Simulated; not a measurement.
## Molecular dynamics of BFH$_{4}$

The input (input.yaml):

```yaml
crystal:
  periodic: [false, false, false]
  atoms:
    - { symbol: B, position_ang: [0.012658, -0.232831, 0.021495] }
    - { symbol: F, position_ang: [0.010734, 0.06251, 1.62278] }
    - { symbol: H, position_ang: [1.061442, 0.110061, -0.455571] }
    - { symbol: H, position_ang: [-1.05552, 0.055829, -0.448429] }
    - { symbol: H, position_ang: [0.045887, -1.51875, 0.284517] }
    - { symbol: H, position_ang: [0.036201, -1.002719, 1.239408] }
basis:
  gaussian: { orbitals: def2-SVP }
hamiltonian:
  xc: pbe0
  dispersion: d4
md:
  timestep: 0.5
  n_steps: 200
  ensemble: nve
  temperature: 100.0
  initial_velocities: maxwell_boltzmann
  seed: 4960
```

Command:

```bash
$ dft run input.yaml --threads 1 --pin off --max-ram 2048MiB --backend cpu --events-out ev --progress --plain --runs-dir out
```

It starts at the highest image of a converged band, a first-order saddle point between two minima.

Output, in part (step lines, the closing report, with atoms numbered from 0):

```
md step     0: t =     0.00 fs  T =   100.0 K  F+E_penalty+E_count = -3450.39126920 eV  E_kin = 0.051704 eV  conserved = -3450.33956520 eV  (20 SCF iters)
md step     1: t =     0.50 fs  T =    96.8 K  F+E_penalty+E_count = -3450.38962203 eV  E_kin = 0.050075 eV  conserved = -3450.33954688 eV  (23 SCF iters)
md step     2: t =     1.00 fs  T =    88.0 K  F+E_penalty+E_count = -3450.38496767 eV  E_kin = 0.045481 eV  conserved = -3450.33948705 eV  (23 SCF iters)
md step     3: t =     1.50 fs  T =    75.2 K  F+E_penalty+E_count = -3450.37826297 eV  E_kin = 0.038864 eV  conserved = -3450.33939919 eV  (23 SCF iters)
md step     4: t =     2.00 fs  T =    61.1 K  F+E_penalty+E_count = -3450.37089820 eV  E_kin = 0.031592 eV  conserved = -3450.33930580 eV  (23 SCF iters)
md step     5: t =     2.50 fs  T =    48.6 K  F+E_penalty+E_count = -3450.36434339 eV  E_kin = 0.025111 eV  conserved = -3450.33923229 eV  (20 SCF iters)
md step     6: t =     3.00 fs  T =    39.8 K  F+E_penalty+E_count = -3450.35975289 eV  E_kin = 0.020554 eV  conserved = -3450.33919865 eV  (20 SCF iters)
md step     7: t =     3.50 fs  T =    35.7 K  F+E_penalty+E_count = -3450.35765630 eV  E_kin = 0.018444 eV  conserved = -3450.33921218 eV  (20 SCF iters)
[... lines left out ...]
Total energy: -3450.45878449 eV, -126.8020215252 hartree
Atom 0 at     0.028178    -0.377305    -0.680803 Å, force    -0.958898     0.063824     0.702340 eV/Å
Atom 1 at    -0.012472     0.106690     2.025402 Å, force     0.104741    -0.182674     0.034832 eV/Å
Atom 2 at     1.048325     0.220892    -0.814995 Å, force     0.449385    -0.002797    -0.153965 eV/Å
Atom 3 at    -1.017414     0.260663    -0.796265 Å, force     0.389301    -0.382199    -0.090598 eV/Å
Atom 4 at    -0.023119    -1.563769    -0.387298 Å, force     0.120140     0.328146    -0.258990 eV/Å
Atom 5 at     0.351155    -0.556697     2.561596 Å, force    -0.104669     0.175699    -0.233620 eV/Å
Dipole moment:     0.159492    -0.254348     0.309754 e Å
```

The steps, from the saved trajectory:

| time (fs) | T (K) | potential energy less start (eV) | conserved less start (meV/atom) |
| --- | --- | --- | --- |
| 0 | 100 | 0.000 | 0.00 |
| 3 | 40 | 0.032 | 0.06 |
| 6 | 44 | 0.029 | 0.02 |
| 9 | 20 | 0.042 | 0.06 |
| 12 | 77 | 0.012 | 0.01 |
| 15 | 39 | 0.032 | 0.06 |
| 18 | 65 | 0.018 | 0.01 |
| 21 | 46 | 0.029 | 0.06 |
| 24 | 101 | -0.001 | 0.02 |
| 27 | 112 | -0.006 | 0.07 |
| 30 | 244 | -0.075 | 0.02 |
| 33 | 362 | -0.135 | 0.05 |
| 36 | 515 | -0.215 | 0.01 |
| 39 | 590 | -0.253 | 0.03 |
| 42 | 646 | -0.282 | 0.01 |
| 45 | 622 | -0.270 | 0.04 |
| 48 | 600 | -0.258 | 0.02 |
| 51 | 533 | -0.224 | 0.03 |
| 54 | 474 | -0.193 | 0.03 |
| 57 | 399 | -0.155 | 0.04 |
| 60 | 349 | -0.128 | 0.03 |
| 63 | 307 | -0.107 | 0.04 |
| 66 | 286 | -0.096 | 0.03 |
| 69 | 262 | -0.084 | 0.04 |
| 72 | 247 | -0.076 | 0.03 |
| 75 | 240 | -0.072 | 0.03 |
| 78 | 243 | -0.074 | 0.04 |
| 81 | 255 | -0.080 | 0.03 |
| 84 | 240 | -0.072 | 0.04 |
| 87 | 242 | -0.073 | 0.02 |
| 90 | 225 | -0.064 | 0.05 |
| 93 | 257 | -0.081 | 0.02 |
| 96 | 242 | -0.073 | 0.05 |
| 99 | 255 | -0.080 | 0.01 |

The run went to its last step. The conserved energy stayed within 0.071 meV per atom of its start (net change 0.039 meV per atom), so the integration is sound. The kinetic energy rose, since the run started high on the potential surface and went downhill. It ends in pieces (BH3 + FH), so much of that is their flight and rotation, not heat. A run of 0.1 ps of so small a system gives no equilibrium averages. The orbitals stay closed-shell, which can raise the energy where a bond breaks towards radicals; this wasn't checked here.

Between its relaxed ends the band would form B1–H5, F2–H6 and break B1–F2, H5–H6. These pairs go: B1–H5 1.31 → 1.22 Å, F2–H6 1.13 → 0.93 Å, B1–F2 1.63 → 2.75 Å, H5–H6 1.09 → 3.14 Å. In the last frame they stand as after the step (other bonds may differ from the relaxed reactants and products). It ends as BH3 + FH. Pairs count as bonded within 1.25 times the sum of covalent radii (0.12 Å more for H–H).

Last frame:

```xyz
6
Properties=species:S:1:pos:R:3
B 0.028 -0.377 -0.681
F -0.013 0.107 2.025
H 1.048 0.221 -0.815
H -1.017 0.261 -0.796
H -0.023 -1.564 -0.387
H 0.351 -0.557 2.562
```

Time of the run: 2.2 min on 1 thread of AMD EPYC 7R43 64-Core Processor (Zen 3), on a shared host, peak memory 0.1 GiB.
